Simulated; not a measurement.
Potential energy curve for FLi, triplet (an excited spin state: the ground state is a singlet).

- ROMP2 = MP2 on ROHF/cc-pVDZ, frozen core
- ROCCSD = CCSD on ROHF/cc-pVDZ, frozen core
- ROCCSD(T) = CCSD(T) on ROHF/cc-pVDZ, frozen core
- UMP2 = MP2 on UHF/cc-pVDZ, frozen core
- UCCSD = CCSD on UHF/cc-pVDZ, frozen core
- UCCSD(T) = CCSD(T) on UHF/cc-pVDZ, frozen core
- ROCCSDT = CCSDT on ROHF/cc-pVDZ, frozen core
- UCCSDT = CCSDT on UHF/cc-pVDZ, frozen core run with an electronic-structure code
- UCCSDT(Q) = CCSDT(Q) on UHF/cc-pVDZ, frozen core
- UKS-PBE = unrestricted PBE/cc-pVDZ
- UKS-CAM-B3LYP = unrestricted CAM-B3LYP/cc-pVDZ
- FCI = unnamed code with full CI/cc-pVDZ, frozen core

All curves are set to zero at 2.49 Å and compared with full CI in the same basis at 2.49, 2.69, 2.99, 3.26, 3.63 Å.

Problem. Order the methods by the spread of their error (largest minus smallest) over these points.

Solution. UCCSDT(Q), ROCCSDT and UCCSDT have the smallest spreads, equal to the digits shown, and UKS-PBE the largest. In order (kJ/mol): UCCSDT(Q) 0.01, ROCCSDT 0.01, UCCSDT 0.01, ROCCSD(T) 0.09, UCCSD(T) 0.10, UCCSD 0.68, ROCCSD 0.68, UMP2 1.24, ROMP2 1.31, UKS-CAM-B3LYP 6.51, UKS-PBE 8.75.

Errors against full CI at some of the points (kJ/mol):

| method | 2.99 Å | 3.63 Å | 4.65 Å | 6.27 Å |
|---|---|---|---|---|
| UCCSDT(Q) | 0.0 | 0.0 | — | — |
| ROCCSDT | 0.0 | 0.0 | — | — |
| UCCSDT | 0.0 | 0.0 | — | — |
| ROCCSD(T) | -0.1 | -0.1 | — | — |
| UCCSD(T) | -0.1 | -0.1 | — | — |
| UCCSD | -0.4 | -0.7 | — | — |
| ROCCSD | -0.4 | -0.7 | — | — |
| UMP2 | -0.7 | -1.2 | — | — |
| ROMP2 | -0.8 | -1.3 | — | — |
| UKS-CAM-B3LYP | 2.9 | 6.5 | — | — |
| UKS-PBE | 3.8 | 8.7 | — | — |

A dash means that the run gave no value there, or that the column was ended at a point which the program doubted or which failed a test of continuity chosen for this set; such a test can also cut sound points.
